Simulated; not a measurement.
Born–Oppenheimer molecular dynamics of H$_{4}$NOSi (7 atoms, charge 0, multiplicity 2). It starts from a relaxed structure.

All numbers below come from UKS PBE0-D4/def2-SVP.

```json
{
  "ensemble": "NVT, Langevin thermostat",
  "time step": "1 fs",
  "steps asked": "150",
  "set temperature": "100 K",
  "friction": "0.001 /fs",
  "seed": "480950"
}
```

Frames 5 fs apart, positions in Å.

Velocities at 0 fs (Å/ps):

```
N 0.43 1.55 2.23
Si 1.19 0.21 -1.21
O -1.29 -2.50 -0.25
H -6.46 -4.54 7.52
H 2.06 17.12 12.87
H -0.59 11.25 -1.99
H -13.81 -11.50 -11.64
```

```xyz
7
Properties=species:S:1:pos:R:3 time_fs=0 energy_less_start_eV=0.000 T=86
N -0.694 0.540 -0.578
Si 0.294 0.158 0.797
O 1.637 -0.689 0.276
H -0.350 1.164 -1.302
H -1.691 0.675 -0.440
H -0.613 -0.655 1.687
H 1.479 -1.260 -0.486
7
Properties=species:S:1:pos:R:3 time_fs=5 energy_less_start_eV=0.013 T=74
N -0.696 0.547 -0.566
Si 0.300 0.159 0.791
O 1.630 -0.705 0.271
H -0.360 1.172 -1.302
H -1.671 0.757 -0.381
H -0.624 -0.608 1.684
H 1.423 -1.267 -0.476
7
Properties=species:S:1:pos:R:3 time_fs=10 energy_less_start_eV=0.032 T=55
N -0.702 0.558 -0.559
Si 0.306 0.162 0.786
O 1.623 -0.721 0.263
H -0.353 1.160 -1.285
H -1.659 0.824 -0.324
H -0.651 -0.586 1.699
H 1.378 -1.309 -0.492
7
Properties=species:S:1:pos:R:3 time_fs=15 energy_less_start_eV=0.037 T=51
N -0.711 0.569 -0.553
Si 0.313 0.167 0.785
O 1.615 -0.741 0.249
H -0.333 1.165 -1.302
H -1.640 0.875 -0.288
H -0.639 -0.570 1.702
H 1.384 -1.325 -0.452
7
Properties=species:S:1:pos:R:3 time_fs=20 energy_less_start_eV=0.032 T=54
N -0.720 0.583 -0.552
Si 0.320 0.173 0.784
O 1.605 -0.756 0.238
H -0.349 1.148 -1.292
H -1.642 0.922 -0.284
H -0.600 -0.564 1.707
H 1.389 -1.405 -0.475
7
Properties=species:S:1:pos:R:3 time_fs=25 energy_less_start_eV=0.023 T=59
N -0.728 0.594 -0.550
Si 0.329 0.178 0.783
O 1.592 -0.773 0.225
H -0.357 1.161 -1.324
H -1.649 0.953 -0.305
H -0.570 -0.580 1.744
H 1.413 -1.435 -0.437
7
Properties=species:S:1:pos:R:3 time_fs=30 energy_less_start_eV=0.024 T=57
N -0.734 0.607 -0.547
Si 0.337 0.181 0.779
O 1.578 -0.785 0.216
H -0.364 1.142 -1.317
H -1.658 0.962 -0.324
H -0.526 -0.575 1.770
H 1.400 -1.478 -0.426
7
Properties=species:S:1:pos:R:3 time_fs=35 energy_less_start_eV=0.027 T=51
N -0.737 0.617 -0.539
Si 0.343 0.183 0.772
O 1.565 -0.794 0.208
H -0.340 1.127 -1.329
H -1.673 0.957 -0.327
H -0.483 -0.544 1.783
H 1.346 -1.510 -0.421
7
Properties=species:S:1:pos:R:3 time_fs=40 energy_less_start_eV=0.027 T=52
N -0.735 0.624 -0.528
Si 0.347 0.183 0.764
O 1.552 -0.805 0.197
H -0.331 1.101 -1.330
H -1.672 0.949 -0.330
H -0.492 -0.510 1.815
H 1.280 -1.498 -0.385
7
Properties=species:S:1:pos:R:3 time_fs=45 energy_less_start_eV=0.028 T=53
N -0.729 0.627 -0.517
Si 0.348 0.186 0.758
O 1.544 -0.817 0.185
H -0.349 1.090 -1.333
H -1.676 0.953 -0.337
H -0.518 -0.461 1.823
H 1.196 -1.542 -0.388
7
Properties=species:S:1:pos:R:3 time_fs=50 energy_less_start_eV=0.028 T=53
N -0.725 0.629 -0.510
Si 0.349 0.190 0.756
O 1.536 -0.836 0.166
H -0.371 1.092 -1.352
H -1.665 0.952 -0.322
H -0.542 -0.406 1.800
H 1.157 -1.540 -0.352
7
Properties=species:S:1:pos:R:3 time_fs=55 energy_less_start_eV=0.022 T=61
N -0.723 0.632 -0.512
Si 0.352 0.195 0.760
O 1.523 -0.852 0.148
H -0.389 1.077 -1.349
H -1.662 0.942 -0.282
H -0.582 -0.386 1.796
H 1.133 -1.585 -0.358
```

Of the whole run (150 fs, mean temperature of the second half 61 K): The mean temperature of the second half is 39 % below the set value. A run of 0.15 ps of so small a system gives no equilibrium averages.

Run time: 5.1 min on 1 thread of AMD EPYC 7R43 64-Core Processor (Zen 3), with other jobs on the host, peak memory 0.17 GiB.
